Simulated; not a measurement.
**One shape, several levels: singlet BH2SO+**

Aim: a comparison of 6 runs (B3LYP/6-31G*, B3LYP/aug-cc-pVDZ, BHLYP/aug-cc-pVDZ, SVWN5/aug-cc-pVDZ, r2SCAN/aug-cc-pVDZ) of singlet BH2SO+. 

The calculation is run with an electronic-structure code.

52 further runs of the same task are left out: 52 set aside as unsound or not needed. Runs told in other sessions of the task aren't counted.

### 1 The structure to begin with

The species is BH2SO+ (5 atoms), meant as a singlet with charge +1. As SMILES of the parent species, `O[B]S`. The coordinates come from a PBE0-D4/def2-TZVP relaxation. This is one conformer, not always the lowest. That shape belongs to the parent species and isn't relaxed for this state.

Bond lengths: O1–B2 1.334 Å, B2–S3 1.785 Å, O1–H4 0.966 Å, S3–H5 1.356 Å. Angles: O1–B2–S3 132.0°, B2–O1–H4 116.7°, B2–S3–H5 99.8°.

### 2 The energy at B3LYP/6-31G(d) (spherical functions) (run 1)

File job.yaml:

```yaml
basis:
  gaussian:
    orbitals: 6-31G_st_-spherical.json
crystal:
  periodic: [false, false, false]
  atoms:
    - {symbol: O, position_ang: [-1.294700, -0.054700, -0.435600]}
    - {symbol: B, position_ang: [-0.454300, 0.825600, 0.109700]}
    - {symbol: S, position_ang: [1.253800, 0.694200, 0.611100]}
    - {symbol: H, position_ang: [-0.947100, -0.940000, -0.604700]}
    - {symbol: H, position_ang: [1.492100, -0.598600, 0.278200]}
accuracy: high
hamiltonian:
  xc: {name: B3LYP}
output:
  orbitals: {seedname: orbitals}
total_charge: 1
```

The basis set 6-31G* is read from a file made from the Basis Set Exchange's data (not shown).

Launch:

```
$ dft run job.yaml --threads 1 --pin off --max-ram 2610MiB --events-out events.jsonl --progress --plain --runs-dir runs
```

What it wrote:

```text
Warning: RAYON_NUM_THREADS=1 ignored (pool sized by the plan → 1); use --threads N
Functional definition: B3LYP
  name "B3LYP"
  parameter a0 = 0.2
  parameter ax = 0.72
  parameter ac = 0.81
  exchange = (1 - a0 - ax)*slater_x + ax*b88_x + a0*exact_x
  correlation = (1 - ac)*vwn_rpa_c + ac*lyp_c
1058 factors; integrals over basis functions are off by at most 3.5e-9 eV
mean field evaluation 1: about -13572.2186 eV, gradient 7.5e1 eV
mean field evaluation 2: about -13496.8223 eV, gradient 1.8e2 eV
mean field evaluation 4: about -13582.3076 eV, gradient 7.8e0 eV
mean field evaluation 8: about -13582.4927 eV, gradient 7.2e-1 eV
mean field evaluation 16: about -13582.4944 eV, gradient 1.7e-5 eV
mean field -13582.49439181 eV, -499.1474623537 hartree, gradient 2.4e-8 eV, S^2 0.000000; 0 other end points of the search recorded, 0 dependent functions left out
reference -13582.49442070 eV, -499.1474634152 hartree; 15, 15 occupied and 35, 35 virtual orbitals, 1058 factors
Total energy: -13582.49442070 eV, -499.1474634152 hartree
```

It took 2 s on 1 thread of Arm Neoverse V2, shared host; peak memory 0.13 GiB.

### 3 The energy at B3LYP/6-31G(d) (Cartesian functions) (run 2)

File in.yaml:

```yaml
crystal:
  periodic: [false, false, false]
  atoms:
    - {symbol: O, position_ang: [-1.294700, -0.054700, -0.435600]}
    - {symbol: B, position_ang: [-0.454300, 0.825600, 0.109700]}
    - {symbol: S, position_ang: [1.253800, 0.694200, 0.611100]}
    - {symbol: H, position_ang: [-0.947100, -0.940000, -0.604700]}
    - {symbol: H, position_ang: [1.492100, -0.598600, 0.278200]}
basis:
  gaussian:
    orbitals: "6-31G*"
total_charge: 1
hamiltonian:
  xc: {name: B3LYP}
output: {orbitals: {seedname: orbitals}}
accuracy: high
```

Launch:

```
$ dft run in.yaml --threads 1 --pin off --max-ram 2610MiB --events-out events.jsonl --progress --plain --runs-dir runs
```

What it wrote:

```text
Warning: RAYON_NUM_THREADS=1 ignored (pool sized by the plan → 1); use --threads N
Functional definition: B3LYP
  name "B3LYP"
  parameter a0 = 0.2
  parameter ax = 0.72
  parameter ac = 0.81
  exchange = (1 - a0 - ax)*slater_x + ax*b88_x + a0*exact_x
  correlation = (1 - ac)*vwn_rpa_c + ac*lyp_c
1059 factors; integrals over basis functions are off by at most 3.5e-9 eV
mean field evaluation 1: about -13572.3361 eV, gradient 7.6e1 eV
mean field evaluation 2: about -13496.9332 eV, gradient 1.8e2 eV
mean field evaluation 4: about -13582.4292 eV, gradient 8.0e0 eV
mean field evaluation 8: about -13582.6165 eV, gradient 2.2e-1 eV
mean field evaluation 16: about -13582.6166 eV, gradient 2.4e-6 eV
mean field -13582.61664861 eV, -499.1519552083 hartree, gradient 3.8e-8 eV, S^2 0.000000; 0 other end points of the search recorded, 0 dependent functions left out
reference -13582.61667745 eV, -499.1519562682 hartree; 15, 15 occupied and 38, 38 virtual orbitals, 1059 factors
Total energy: -13582.61667745 eV, -499.1519562682 hartree
```

It took 2.1 s on 1 thread of Arm Neoverse V2, shared host; peak memory 0.13 GiB.

Runs 3 to 5 aren't shown in full; the table further down has their settings and results.

### 4 A single-point energy at r2SCAN/aug-cc-pVDZ (run 6)

job.yaml: that of step 2 with these lines changed.

```diff
@@ -1,4 +1,3 @@
 basis:
-  gaussian:
-    orbitals: 6-31G_st_-spherical.json
+  gaussian: {orbitals: aug-cc-pVDZ}
 crystal:
@@ -11,7 +10,5 @@
     - {symbol: H, position_ang: [1.492100, -0.598600, 0.278200]}
+total_charge: 1
+hamiltonian: {xc: r2scan}
 accuracy: high
-hamiltonian:
-  xc: {name: B3LYP}
-output:
-  orbitals: {seedname: orbitals}
-total_charge: 1
+output: {orbitals: {seedname: orbitals}}
```

Launch:

```
$ dft run job.yaml --threads 1 --pin off --max-ram 2610MiB --events-out events.jsonl --progress --plain --runs-dir runs
```

What it wrote:

```text
Warning: RAYON_NUM_THREADS=1 ignored (pool sized by the plan → 1); use --threads N
Functional definition: r2SCAN
  name "r2SCAN"
  parameter k0 = 0.174
  parameter k1 = 0.065
  parameter a1 = 4.9479
  exchange = r2scan_x(k0 = k0, k1 = k1, a1 = a1)
  correlation = r2scan_c
1789 factors; integrals over basis functions are off by at most 3.4e-9 eV
mean field evaluation 1: about -13568.4186 eV, gradient 8.3e1 eV
mean field evaluation 2: about -13466.8637 eV, gradient 1.9e2 eV
mean field evaluation 4: about -13580.5767 eV, gradient 1.3e1 eV
mean field evaluation 8: about -13581.0883 eV, gradient 4.8e-1 eV
mean field evaluation 16: about -13581.0884 eV, gradient 3.0e-5 eV
mean field -13581.08836375 eV, -499.0957917754 hartree, gradient 2.3e-8 eV, S^2 0.000000; 0 other end points of the search recorded, 0 dependent functions left out
reference -13581.08836713 eV, -499.0957918996 hartree; 15, 15 occupied and 76, 76 virtual orbitals, 1789 factors
Total energy: -13581.08836713 eV, -499.0957918996 hartree
```

Wall time 9 s (1 thread of Arm Neoverse V2, shared host); peak memory 0.25 GiB.

### 5 All runs side by side

```csv
run,level,Cartesian functions,energy (Eh),HOMO energy (eV),LUMO energy (eV),HOMO–LUMO gap (eV),wall time
1,B3LYP/6-31G* (spherical functions),no,-499.147463,-14.35,-10.91,3.44,2 s
2,B3LYP/6-31G* (Cartesian functions),yes,-499.151956,-14.35,-10.91,3.44,2.1 s
3,B3LYP/aug-cc-pVDZ,no,-499.197038,-14.40,-10.93,3.47,6 s
4,BHLYP/aug-cc-pVDZ,no,-499.125580,-15.72,-9.62,6.10,5.4 s
5,SVWN5/aug-cc-pVDZ,no,-496.982965,-13.53,-11.82,1.71,3.3 s
6,r2SCAN/aug-cc-pVDZ,no,-499.095792,-13.70,-11.26,2.43,9 s
```

### 6 Results

```
            quantity          value
 run 6: total energy  -499.09579 Eh
  run 6: HOMO energy      -13.70 eV
  run 6: LUMO energy      -11.26 eV
run 6: HOMO–LUMO gap        2.43 eV
```

**Reading.** The HOMO–LUMO gap runs from 1.71 eV (SVWN5/aug-cc-pVDZ) to 6.10 eV (BHLYP/aug-cc-pVDZ). Totals of different functionals can't be ranked against each other. All runs together took 28 s, the longest 9 s.
